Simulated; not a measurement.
Breaking the Al1–H2 bond in AlH3 (SMILES [AlH3]) (multiplicity 1 held, fragments rigid). Energies count from the point at 1.580 Å.
Geometry at that point (charge 0, multiplicity 1):
```xyz
4

Al     0.0000     0.0000     0.0000
H      1.5733    -0.1462    -0.0016
H     -0.9132    -1.2895     0.0010
H     -0.6601     1.4356     0.0006
```

Restricted levels (R-, RO-) in cc, def2 and unpolarised 6-31G sets keep to the state of the molecule at rest. Unrestricted levels (U-) break spin symmetry where that is lower. Active spaces are followed from a long bond inwards. Full CI gives the lowest state of the spin. Curves can end on different states.

Cores are frozen in the correlated methods.

The values were computed with Gaussian orbitals. Each number belongs to the level named beside it.

Energies in kcal/mol.

```tsv
R (Å)	R-MP2/cc-pV(D+d)Z	R-SCS-MP2/cc-pV(D+d)Z	U-CCSD(T)/cc-pV(D+d)Z	R-CCSDT/cc-pV(D+d)Z	FIC-NEVPT4(SD) on CASSCF(2,2)/cc-pV(D+d)Z	FCI/cc-pV(D+d)Z
1.264	24.9	24.8	24.9	24.9	24.9	24.9
1.422	4.9	4.9	5.0	5.0	5.0	5.0
1.580	0.0	0.0	0.0	0.0	0.0	0.0
1.738	3.4	3.4	3.1	3.1	3.0	3.1
1.896	11.1	11.1	10.4	10.4	10.2	10.4
2.133	26.4	26.2	24.6	24.5	24.2	24.5
2.370	42.6	42.3	39.1	38.9	38.6	38.9
2.765	67.3	66.6	59.8	59.0	58.5	58.9
3.160	87.1	85.8	73.6	72.1	71.6	72.0
3.634	104.0	101.6	81.7	80.1	79.5	79.9
4.266	115.9	111.7	83.9	83.6	83.0	83.4
5.056	117.0	109.6	84.2	84.5	83.8	84.2
```

Doubts at one or more of the structures used: a restricted determinant that unrestricted orbitals would lower (R-MP2/cc-pV(D+d)Z, R-SCS-MP2/cc-pV(D+d)Z, R-CCSDT/cc-pV(D+d)Z); T1 above 0.05 (U-CCSD(T)/cc-pV(D+d)Z, R-CCSDT/cc-pV(D+d)Z); a spin-contaminated determinant (U-CCSD(T)/cc-pV(D+d)Z); other coupled-cluster roots lie near (R-CCSDT/cc-pV(D+d)Z).
